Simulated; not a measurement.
hcp Ru, treated with PBE (plane waves, PAW).

Numerical settings: plane-wave cutoff 500 eV, 14×12×1 k mesh (along the axes of the cell as run), Fermi–Dirac smearing 0.1 eV, scalar-relativistic PAW data made under PBE.

Task: Predict the surface energy of the (11-20) face and work function of the (11-20) face.

Result: 
- surface energy of the (11-20) face: 3.39 J/m²
- work function of the (11-20) face: 4.44 eV

The slab of 20 atoms is relaxed and unreconstructed.

Static lattice: no zero-point or thermal effects.

The program is an electronic-structure code.
